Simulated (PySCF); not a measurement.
Isomers of C6H8, one GFN2-xTB conformer each. Single-point energies are computed at PBE0/pcSseg-1 (PySCF, gas phase, no added dispersion term), electronic only.

Question: Rank them by PBE0/pcSseg-1 energy, lowest first (kcal/mol).
A. `C1=C[C@@H]2C[C@@H]2C1`
B. `CC#CC1CC1`
C. `[CH:1]1=[CH:2][CH2:3][CH2:4][CH:5]=[CH:6]1` with C1–C2–C3–C4 -31°, C2–C3–C4–C5 44°, C3–C4–C5–C6 -31°, C2–C1–C6–C5 14°
D. `C1[C@H]2C[C@H]3[C@@H]1[C@@H]23`
E. 1-hexen-3-yne, `C=CC#CCC`
F. `[CH3:1]/[CH:2]=[CH:3]\[C:4]1=[CH:5][CH2:6]1` with C2–C3–C4–C5 180°
G. `C1(C(=C)CC1)=C`

Answer: C (0.0), A (9.0), G (24.6), E (33.3), B (36.3), D (36.8), F (46.8).

As drawn, the highest has a three-membered ring, which the lowest lacks. Neighbours under 2.5 kcal/mol apart (CC#CC1CC1 and C1[C@H]2C[C@H]3[C@@H]1[C@@H]23) can change places with a better method, another conformer or zero-point energy. GFN2-xTB itself gives, in the same order: 0.0, 0.1, 18.1, 31.7, 26.5, 16.3, 47.4. Both levels put the same isomer lowest; measured from each level's own lowest isomer, the values differ by up to 20.5 kcal/mol (C1[C@H]2C[C@H]3[C@@H]1[C@@H]23: 16.3 against 36.8).

Question: Which frontier levels, dipoles and rotational constants go with these structures?

Answer: 
| SMILES | HOMO (eV, PBE0/pcSseg-1) | LUMO (eV) | dipole (D) | A, B, C (MHz) |
| --- | --- | --- | --- | --- |
| C1=CCCC=C1 | -6.18 | -0.66 | 0.48 | 5168, 5109, 2730 |
| C1=C[C@@H]2C[C@@H]2C1 | -6.62 | 0.53 | 0.30 | 6391, 4607, 3268 |
| C=C1CCC1=C | -6.55 | -1.01 | 0.47 | 5045, 4162, 2348 |
| C=CC#CCC | -6.72 | -0.60 | 0.66 | 12043, 1469, 1331 |
| CC#CC1CC1 | -6.75 | 1.25 | 0.20 | 13528, 1617, 1589 |
| C1[C@H]2C[C@H]3[C@@H]1[C@@H]23 | -7.12 | 1.77 | 0.25 | 6066, 5370, 4286 |
| C/C=C\C1=CC1 | -6.32 | -0.90 | 0.72 | 8082, 2461, 1933 |

Timing: 7 timed runs behind this (PBE0/pcSseg-1 NMR shielding; inputs of 14 atoms) took 10 to 27 s of wall time each (median 12 s), on one thread of various Arm Neoverse and Intel Xeon processors (where recorded). Some hosts were shared with other jobs.
